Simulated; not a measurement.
Debugging a rigid scan of one bond length of BClH5N, SMILES [NH3+][BH2-]Cl (the DFT code, driven from Python).

Contents of `bclh5n.xyz`:
```text
8

N     0.79780    0.17650    0.06340
B    -0.65680   -0.27790   -0.11450
Cl   -1.81270    1.02560    0.52630
H     0.99510    0.33600    1.07710
H     1.43820   -0.56460   -0.30050
H     0.95720    1.06200   -0.46820
H    -0.83790   -1.29150    0.48680
H    -0.88100   -0.46600   -1.27040
```

`scan_bclh5n.py`
```python
"""Stretching a bond of BClH5N, the rest held rigid."""

import dft as az
import numpy as np

params = {
    "basis": "6-31G*",
    "xc": "hf",
}

mol = az.Crystal.molecule_from_extxyz("bclh5n.xyz")

symbols = [site.symbol for site in mol.cartesian_sites]
start = np.array([site.position_ang for site in mol.cartesian_sites])
axis = (start[4] - start[0]) / np.linalg.norm(start[4] - start[0])
moving = [4]
lengths, energies = [0.89, 0.96, 1.04, 1.15, 1.31, 1.57, 1.88, 2.3], []
for length in lengths:
    xyz = start.copy()
    xyz[moving] += (length - np.linalg.norm(start[4] - start[0])) * axis
    point = az.Crystal.molecule()
    for symbol, xyz in zip(symbols, xyz):
        point = point.atom(symbol, xyz.tolist())
    base = point.calculation()
    base = base.basis(gaussian=params["basis"])
    base = base.functional(params["xc"])
    base = base.spin("collinear")
    summary = base.run(threads=1, pin="off").report()
    energies.append(summary["free_energy_ev"])
    print(f"r = {length:6.3f} A  E = {energies[-1]:.5f} eV  <S^2> = {abs(summary['mean_field']['state']['spin_squared']):.3f}")

print("energy above the lowest point (eV):", [round(e - min(energies), 3) for e in energies])
```

Output of `python scan_bclh5n.py`:
```text
Traceback (most recent call last):
  File "scan_bclh5n.py", line 28, in <module>
    summary = base.run(threads=1, pin="off").report()
TypeError: 'dict' object is not callable
```

Why does it end like this?

The fault: report is a dict, not a method. Mended:

```diff
--- before
+++ after
@@ -27,3 +27,3 @@
     base = base.spin("collinear")
-    summary = base.run(threads=1, pin="off").report()
+    summary = base.run(threads=1, pin="off").report
     energies.append(summary["free_energy_ev"])
```

With that change:

```console
$ python scan_bclh5n.py
r =  0.890 A  E = -14736.33640 eV  <S^2> = 0.000
r =  0.960 A  E = -14736.70294 eV  <S^2> = 0.000
r =  1.040 A  E = -14736.73195 eV  <S^2> = 0.000
r =  1.150 A  E = -14736.37462 eV  <S^2> = 0.000
r =  1.310 A  E = -14735.47404 eV  <S^2> = 0.000
r =  1.570 A  E = -14733.83995 eV  <S^2> = 0.178
r =  1.880 A  E = -14732.93891 eV  <S^2> = 0.711
r =  2.300 A  E = -14732.62081 eV  <S^2> = 0.934
energy above the lowest point (eV): [0.396, 0.029, 0.0, 0.357, 1.258, 2.892, 3.793, 4.111]
```

Total energies depend on the basis set; only differences at equal settings carry meaning. The rest of the molecule is held rigid at a force-field or estimated start geometry, and the basis set is modest; single-reference methods fail as a bond breaks. The expectation value of S² is noticeably off S(S+1) in at least one run, so that state is spin-contaminated. Hartree-Fock leaves correlation out, so bond, atomisation and ionisation energies come out well too low. Run time: 11 s on 1 thread of Intel(R) Xeon(R) Platinum 8488C (Sapphire Rapids), with other jobs on the host, peak memory 0.21 GiB.

(Lines on the test bed's own set-up are left out of the output.)
